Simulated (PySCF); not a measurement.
# UM06-2X/STO-6G run of CH4Si (SMILES [CH][SiH3])

What is the vertical ionisation energy of CH4Si at UM06-2X/STO-6G? 

Program for the calculation: PySCF 2.14.0.

7 further runs of the same task are left out: 7 set aside as unsound or not needed.

**1. Starting point**

CH4Si has 6 atoms, charge 0, and is taken as a triplet. SMILES: `[CH][SiH3]`. Geometry: relaxed at GFN2-xTB.

Bond lengths: C1–Si2 1.808 Å, C1–H3 1.070 Å, Si2–H4 1.473 Å, Si2–H5 1.473 Å, Si2–H6 1.464 Å. Angles: C1–Si2–H4 110.4°, C1–Si2–H5 110.4°, C1–Si2–H6 109.0°, Si2–C1–H3 147.9°, H4–Si2–H5 108.7°, H4–Si2–H6 109.2°, H5–Si2–H6 109.2°.

**2. The energy at UM06-2X/STO-6G**

Input file input.py:

```python
# [CH][SiH3]
from pyscf import gto, dft

molecule = gto.M(
    atom='''
C        0.667310      -0.852170       0.734600
Si      -0.258900       0.404300      -0.178590
H        1.137890      -1.813490       0.730980
H       -1.544120      -0.143200      -0.644620
H        0.511450       0.860970      -1.347520
H       -0.513620       1.543590       0.705170
''',
    verbose=3,
    max_memory=1860,
    basis='sto-6g',
    spin=2,
)

mf = dft.UKS(molecule)
mf.xc = 'm06-2x'
mf.grids.level = 5
mf.conv_tol = 1e-10
mf.kernel()
if not mf.converged:
    mf = mf.newton().run(mf.mo_coeff, mf.mo_occ)

e_tot = mf.e_tot
print('Final energy', e_tot)
```

Command:

```sh
$ OMP_NUM_THREADS=1 python input.py
```

Standard output:

```text
WARN: HOMO -0.108649092826231 >= LUMO -0.128260160989628

converged SCF energy = -328.639396896397  <S^2> = 2.0093113  2S+1 = 3.0062011
Final energy -328.6393968963974
```

It took 7.5 s on 1 thread of Arm Neoverse V1, shared host; peak memory 0.21 GiB.

**3. The doublet cation, same level**

Input file job.py:

```python
from pyscf import gto, dft

molecule = gto.M(
    atom='''
C      1.261033    -1.610368     1.388193
Si    -0.489250     0.764016    -0.337486
H      2.150300    -3.426999     1.381352
H     -2.917964    -0.270609    -1.218155
H      0.966500     1.626998    -2.546444
H     -0.970601     2.916962     1.332578
''',
    charge=1,
    max_memory=1860,
    basis='sto-6g',
    verbose=3,
    unit='bohr',
    spin=1,
)

mf = dft.UKS(molecule)
mf.xc = 'm06-2x'
mf.conv_tol = 1e-10
mf.grids.level = 5
mf.kernel()
if not mf.converged:
    mf = mf.newton().run(mf.mo_coeff, mf.mo_occ)

e_final = mf.e_tot
print('E(%s) = %.9f' % ('M06-2X', e_final))
```

Command:

```sh
$ OMP_NUM_THREADS=1 python job.py
```

Standard output:

```text
WARN: HOMO -0.128260205709357 >= LUMO -0.128260205709358

converged SCF energy = -328.351565517417  <S^2> = 0.76196984  2S+1 = 2.0119342
E(M06-2X) = -328.351565517
```

Wall time 7.8 s (1 thread of Arm Neoverse V1, shared host); peak memory 0.21 GiB.

**4. What came out**

At UM06-2X/STO-6G:

| quantity | value |
| --- | --- |
| triplet CH4Si: total energy | -328.63940 Eh |
| triplet CH4Si: dipole moment | 0.19 D |
| triplet CH4Si: HOMO energy (highest over α and β) | -5.61 eV |
| triplet CH4Si: LUMO energy (lowest over α and β) | 4.51 eV |
| triplet CH4Si: ⟨S²⟩ | 2.009 |
| doublet cation: total energy | -328.35157 Eh |
| doublet cation: HOMO energy (highest over α and β) | -15.50 eV |
| doublet cation: LUMO energy (lowest over α and β) | -9.89 eV |
| doublet cation: ⟨S²⟩ | 0.762 |
| vertical ionisation energy (to the doublet cation) | 7.832 eV |

**Reading.** Removing an electron at fixed nuclei costs 7.83 eV (756 kJ/mol). In a minimal basis such a difference can be off by several eV, whatever the method.
